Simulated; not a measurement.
One start relaxed at several levels (unnamed code in def2-TZVP; correlated levels with the program's default frozen cores; the program runs unrestricted): AlCl, multiplicity 3.

```xyz
2

Al    -0.6100    -0.5598    -0.5960
Cl     0.6100     0.5598     0.5960
```
Charge 0, spin multiplicity 3.

MP2 started from a stationary point reached with r2SCANh/def2-TZVP; CCSD(T) started from a stationary point reached with r2SCANh/def2-TZVP. Bonds are judged by distance (1.2 times the sum of covalent radii, 1.32 for bridging hydrogen, 1.5 where pieces are held stiffly; atoms across a flat four-ring of two O, N, S or halogen bridges, and doubly bridged s-block atoms, are not joined).

The multiplicity alone is fixed; the levels may sit in different spatial states.

| level | first stationary point | lowering from it (kcal/mol) | final structure | point group | Al–Cl bonds (Å) | lowest mode (cm⁻¹) | rough cost (core-s, shared machine) |
|---|---|---|---|---|---|---|---|
| r2SCANh | minimum | 0.0 | same bonds | C∞v | 2.108 | 519 | 20 |
| CAM-B3LYP | minimum | 0.0 | same bonds | C∞v | 2.111 | 510 | 10 |
| MP2 | minimum | 0.0 | same bonds | C∞v | 2.113 | 526 | 10 (from a pre-relaxed start) |
| CCSD(T) | minimum | 0.0 | same bonds | C∞v | 2.118 | 516 | 100 (from a pre-relaxed start) |

r2SCANh: At this level the state lies 60.3 kcal/mol above the end found at multiplicity 1.
r2SCANh, CAM-B3LYP: At the end point <S²> = 2.00.
CAM-B3LYP: At this level the state lies 70.1 kcal/mol above the end found at multiplicity 1.
MP2: At this level the state lies 64.1 kcal/mol above the end found at multiplicity 1.
MP2, CCSD(T): At the end point <S²> of the reference = 2.00.
CCSD(T): At this level the state lies 68.3 kcal/mol above the end found at multiplicity 1.
